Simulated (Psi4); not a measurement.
**S2F2 (Thio-thionyl fluoride): MP2/def2-SVPD**

What is the vertical ionisation energy of S2F2 (Thio-thionyl fluoride) at MP2/def2-SVPD? 

The results are computed with Psi4 1.11.

2 further runs of the same task are left out: 2 set aside as unsound or not needed.

**1. The system as given**

S2F2: 4 atoms, total charge 0, spin state singlet. SMILES: `FS(F)=S`. Geometry: relaxed at PBE0-D4/def2-TZVP.

Bond lengths: F1–S2 1.606 Å, S2–F3 1.606 Å, S2–S4 1.859 Å. Angles: F1–S2–F3 92.0°, F1–S2–S4 107.9°, F3–S2–S4 107.9°.

**2. The energy at MP2/def2-SVPD**

Contents of f2s2.xyz:

```xyz
4
F2S2
F      0.734930     0.336790     1.199050
S     -0.480890    -0.090070     0.240730
F      0.313460    -1.382440    -0.286190
S     -0.567510     1.135710    -1.153590
```

Contents of calc.py:

```python
import psi4

psi4.set_memory(1600000000)
psi4.set_num_threads(1)
psi4.core.set_output_file('run.log', False)

with open('f2s2.xyz') as f:
    atoms = ''.join(f.readlines()[2:])
mol = psi4.geometry('0 1\n' + atoms + 'symmetry c1\nno_reorient\nno_com')

options = {'basis': 'def2-SVPD', 'puream': True, 'e_convergence': 1e-09, 'd_convergence': 1e-08, 'scf_type': 'pk', 'num_frozen_docc': 12, 'mp2_type': 'conv'}
psi4.set_options(options)

E, wfn = psi4.energy("mp2", return_wfn=True)
print('E =', round(E, 9))
```

Started as:

```
$ python calc.py
```

run.log:

```text
[...]
  Running in c1 symmetry.
[...]
  Nuclear repulsion =  240.671041710624763
[...]
  Multiplicity = 1
[...]
  Nalpha       = 25
  Nbeta        = 25
[...]
    Number of basis functions: 100
[...]
   @RHF iter   1:  -993.34784056197338    4.57197e-02   4.83949e-03 DIIS/ADIIS
[...]
   @RHF iter  13:  -993.45877511213132   -2.84217e-12   3.60069e-09 DIIS
[...]
    Orbital Energies [Eh]
    ---------------------
    Doubly Occupied:
       1A    -92.206863     2A    -91.952758     3A    -26.365677
       4A    -26.365671     5A     -9.214038     6A     -8.989646
       7A     -6.900822     8A     -6.900722     9A     -6.896985
      10A     -6.678052    11A     -6.673646    12A     -6.672962
      13A     -1.681290    14A     -1.624158    15A     -1.147859
      16A     -0.920406    17A     -0.804508    18A     -0.783998
      19A     -0.756050    20A     -0.720890    21A     -0.685622
      22A     -0.658047    23A     -0.527073    24A     -0.426680
      25A     -0.402655
[...]
  @RHF Final Energy:  -993.45877511213132
   => Energetics <=
    Nuclear Repulsion Energy =            240.6710417106247633
    One-Electron Energy =               -1854.3454738618643205
    Two-Electron Energy =                 620.2156570391083505
    Total Energy =                       -993.4587751121313204
[...]
 Multipole Moments:
 ------------------------------------------------------------------------------------
     Multipole            Electronic (a.u.)      Nuclear  (a.u.)        Total (a.u.)
 ------------------------------------------------------------------------------------
 L = 1.  Multiply by 2.5417464519 to convert [e a0] to [Debye]
 Dipole X            :         13.4094654          -13.8684922           -0.4590267
 Dipole Y            :        -13.9034997           13.8316425           -0.0718572
 Dipole Z            :         12.2888746          -12.0753877            0.2134869
 Magnitude           :                                                    0.5113176
[...]
	SCS-MP2 Total Energy (a.u.)        :  -994.11662735087589
	SOS-MP2 Total Energy (a.u.)        :  -994.05302361991880
	SCSN-MP2 Total Energy (a.u.)       :  -993.79460281158515
[...]
	SOS-PI-MP2 Total Energy (a.u.)     :  -994.15206503788329
[...]
	MP2 Total Energy (a.u.)            :  -994.14479339482568
[...]
```

The script printed:

```text
E = -994.144793395
```

Run time: 14 s. Hardware: 1 thread of Intel Xeon Platinum 8259CL at 2.50GHz (Skylake/Cascade Lake), shared host; peak memory 0.6 GiB.

**3. The doublet cation**

Contents of f2s2_ase.py:

```python
import numpy as np
from ase.calculators.psi4 import Psi4
from ase import Atoms

mol = Atoms(['F', 'S', 'F', 'S'], positions=[
    [0.734930, 0.336790, 1.199050],
    [-0.480890, -0.090070, 0.240730],
    [0.313460, -1.382440, -0.286190],
    [-0.567510, 1.135710, -1.153590],
])
calc = Psi4(atoms=mol, method='mp2', basis='def2-SVPD', memory='1600MB', num_threads=1, charge=1, multiplicity=2, label='psi4-calc', reference='uhf')
calc.psi4.set_options({'puream': True, 'e_convergence': 1e-09, 'd_convergence': 1e-08, 'scf_type': 'pk', 'num_frozen_docc': 12, 'mp2_type': 'conv', 'maxiter': 100})
mol.calc = calc

print(f'energy: {mol.get_potential_energy():.6f} eV')
```

Started as:

```
$ python f2s2_ase.py
```

psi4-calc.dat:

```text
[...]
  Running in c1 symmetry.
[...]
  Nuclear repulsion =  240.671041710624763
[...]
  Multiplicity = 2
[...]
  Nalpha       = 25
  Nbeta        = 24
[...]
    Number of basis functions: 100
[...]
   @UHF iter   1:  -992.89483852522960    4.98722e-01   5.72929e-03 DIIS/ADIIS
[...]
   @UHF iter  20:  -993.10538865098556   -7.38964e-12   5.60812e-09 DIIS
[...]
   @S^2 Observed:                7.710229326E-01
[...]
    Orbital Energies [Eh]
    ---------------------
    Alpha Occupied:
       1A    -92.469451     2A    -92.292137     3A    -26.612124
       4A    -26.612120     5A     -9.478313     6A     -9.327544
       7A     -7.165318     8A     -7.163667     9A     -7.161061
      10A     -7.026635    11A     -7.010695    12A     -7.006752
      13A     -1.921129    14A     -1.861583    15A     -1.447974
      16A     -1.196960    17A     -1.038326    18A     -1.024171
      19A     -1.005331    20A     -0.955703    21A     -0.927799
      22A     -0.918314    23A     -0.810685    24A     -0.745938
      25A     -0.727908
    Alpha Virtual:
[...]
  @UHF Final Energy:  -993.10538865098556
   => Energetics <=
    Nuclear Repulsion Energy =            240.6710417106247633
    One-Electron Energy =               -1840.7897177401143836
    Two-Electron Energy =                 607.0132873785039465
    Total Energy =                       -993.1053886509855602
  UHF NO Occupations:
  HONO-2 :   23  A 1.9956641
  HONO-1 :   24  A 1.9950032
[...]
 Multipole Moments:
 ------------------------------------------------------------------------------------
     Multipole            Electronic (a.u.)      Nuclear  (a.u.)        Total (a.u.)
 ------------------------------------------------------------------------------------
 L = 1.  Multiply by 2.5417464519 to convert [e a0] to [Debye]
 Dipole X            :          0.3318315           -1.2613671           -0.9295356
 Dipole Y            :         -0.5096916            1.2580585            0.7483669
 Dipole Z            :          0.4958522           -1.0982994           -0.6024472
 Magnitude           :                                                    1.3367992
[...]
	SCS-MP2 Total Energy (a.u.)        :  -993.72865156098146
	SOS-MP2 Total Energy (a.u.)        :  -993.66950011585834
	SCSN-MP2 Total Energy (a.u.)       :  -993.41770828123595
[...]
	SOS-PI-MP2 Total Energy (a.u.)     :  -993.76351869333712
[...]
	MP2 Total Energy (a.u.)            :  -993.75293587374904
[...]
```

The script printed:

```text
energy: -27041.394751 eV
```

Wall time 12 s (1 thread of Intel Xeon Platinum 8259CL at 2.50GHz (Skylake/Cascade Lake), shared host); peak memory 0.61 GiB.

**4. Summary of results**

Level: MP2/def2-SVPD, 12 core orbitals frozen.

| quantity | value |
| --- | --- |
| singlet S2F2: total energy | -994.14479 Eh |
| singlet S2F2: HOMO energy (Hartree–Fock orbitals) | -10.96 eV |
| singlet S2F2: LUMO energy (Hartree–Fock orbitals) | 1.14 eV |
| singlet S2F2: HOMO–LUMO gap (Hartree–Fock orbitals) | 12.09 eV |
| singlet S2F2: correlation energy (12 core orbitals frozen) | -686.0 mEh |
| doublet cation: total energy | -993.75294 Eh |
| doublet cation: HOMO energy (Hartree–Fock orbitals) (highest over α and β) | -19.11 eV |
| doublet cation: LUMO energy (Hartree–Fock orbitals) (lowest over α and β) | -8.46 eV |
| doublet cation: correlation energy (12 core orbitals frozen) | -647.5 mEh |
| doublet cation: ⟨S²⟩ of the reference determinant | 0.771 |
| vertical ionisation energy (to the doublet cation) | 10.663 eV |

**Reading.** Removing an electron at fixed nuclei costs 10.66 eV (1029 kJ/mol).
